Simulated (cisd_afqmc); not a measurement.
Input (AFQMC/CISD/cc-pVDZ; cisd_afqmc is a phaseless AFQMC code with CISD trial states that reads the integrals written by the unnamed code):

Unnamed-code input:
```python
import cisd_afqmc

open("ham.yaml", "w").write("""\
crystal:
  periodic: [false, false, false]
  atoms:
    - {symbol: C, position_ang: [-0.49198805, -0.25563608, -0.01627006]}
    - {symbol: F, position_ang: [0.62713314, 0.43342398, -0.30688317]}
    - {symbol: H, position_ang: [-0.41700246, -0.64709744, 1.29717697]}
    - {symbol: H, position_ang: [-1.39341344, 0.37478620, -0.06005731]}
    - {symbol: H, position_ang: [-0.55776808, -1.20054813, -0.57727945]}
    - {symbol: H, position_ang: [-0.32408601, -0.89413993, 2.19972868]}
basis:
  gaussian:
    orbitals: cc-pVDZ
magnetization: {spin_polarized: true, initial_magnetization: 1}
correlation: {method: ccsd, electrons: outside_noble_gas, hamiltonian_folder: ham}
""")
rep = cisd_afqmc.dft("ham.yaml")
e_ccsd = rep["correlation"]["coupled_cluster"]["energy"]["hartree"]
out = cisd_afqmc.run("ham", e_ccsd, trial="CISD", walkers=2000, populations=1, threads=12, dt=0.005, steps=40, early=24, settle=10, least=100,
    cut=5e-5, rank_cut=2e-4, target=0.0004, seconds=1000, seed=4, memory=62639, gpu=True)
```

Output:

```
orbitals 46, occupied [8, 7], factors 254 of 430, rank of the doubles 256 of 577
E(HF) = -139.506855
E(CCSD) on the cut factors = -139.877152, shift to the whole factors -0.000012
Energy of the trial state on the determinant = -139.877129
  tau behind 7.2 of longer steps, mean of the populations' last blocks
   2.0  -139.88514
   4.0  -139.88564
   6.0  -139.88549
   8.0  -139.88605
  10.0  -139.88580
  12.0  -139.88554
  14.0  -139.88552
  16.0  -139.88680
  18.0  -139.88513
  20.0  -139.88549
  22.0  -139.88567
blocks 100 (0 outliers left out), error by blocks joined: 1: 0.00010, 2: 0.00011, 4: 0.00012, 8: 0.00012
E(AFQMC/CISD) = -139.88571 +/- 0.00012
```

The determinant is spin-contaminated: <S^2> is 0.79, 0.04 over the pure value.
